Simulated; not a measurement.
A run for the program: R-CCSD(T)/aug-cc-pVDZ on H2O (SMILES O) with ghost functions.

Input:
```yaml
crystal:
  periodic: [false, false, false]
  atoms:
    - {symbol: O, position_ang: [-0.15034444, 0.43763072, -0.11457981]}
    - {symbol: H, position_ang: [0.49207440, 0.16848233, -0.77929745]}
    - {symbol: H, position_ang: [-0.52355021, -0.38205229, 0.22990852]}
basis:
  gaussian:
    orbitals: aug-cc-pVDZ
    ghost_atoms:
      - {symbol: C, position_ang: [-0.00200565, 0.57211036, 2.69855447]}
      - {symbol: O, position_ang: [-0.40590275, -0.54843074, 2.85925761]}
      - {symbol: H, position_ang: [1.07749534, 0.81204380, 2.69975026]}
      - {symbol: H, position_ang: [-0.68409175, 1.42763481, 2.54715467]}
magnetization: {spin_polarized: false}
correlation: {method: ccsd_t, electrons: outside_noble_gas}
scf: {lower_state_search: off}
```

Predict the final total energy.

-76.2745 hartree (reference determinant -76.0412, T1 diagnostic 0.012).
